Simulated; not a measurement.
Species: C$_{2}$H$_{10}$NSi$_{2}$ (charge 0, doublet). It need not be the lowest isomer of its formula. SMILES: [SiH](C)([N][SiH3])C
Geometry from a B3LYP-D3(BJ)/def2-TZVP optimisation:
```xyz
15

Si    -0.8701    -0.2286    -0.2624
C     -1.4612     1.4198    -0.9456
C     -2.0412    -0.9016     1.0305
N      0.6625     0.0978     0.4685
Si     2.3204    -0.0765     0.0522
H     -0.7749    -1.2060    -1.3836
H     -2.4445     1.2886    -1.4040
H     -0.7796     1.8028    -1.7061
H     -1.5443     2.1604    -0.1491
H     -3.0207    -1.1024     0.5895
H     -1.6653    -1.8354     1.4523
H     -2.1670    -0.1872     1.8460
H      2.5912    -0.2923    -1.3940
H      3.0775     1.1171     0.4990
H      2.7992    -1.2673     0.8044
```
Charge 0, spin multiplicity 2.


Property: enthalpy of formation at 298 K (from the atomisation energy, B3LYP-D3(BJ)/def2-TZVP harmonic zero-point and thermal terms from the program, and the atoms' enthalpies of formation in the G2/97 table, which holds older values for B and Si; no spin-orbit terms, and no core term in the frozen-core levels), in kcal/mol. Valence correlation only, unless marked. UHF or UKS for open shells. Spin-orbit coupling is left out. Non-relativistic. The coupled-cluster limit lacks core correlation, which all-electron functionals hold. Basis-set limits of correlation are two-point, X^-3; Hartree-Fock from the larger set.

| level | program | enthalpy of formation at 298 K (kcal/mol) |
|---|---|---|
| PBE0/STO-3G | unnamed code | -280.6 |
| PBE0/6-31G* | unnamed code | 28.9 |

Task: Estimate the value at CCSD(T)/CBS(cc-pV(T+d)Z,cc-pV(Q+d)Z) as computed with an electronic-structure code.

Result: 8.6 kcal/mol, so PBE0/6-31G* differs from it by 20.3 kcal/mol.
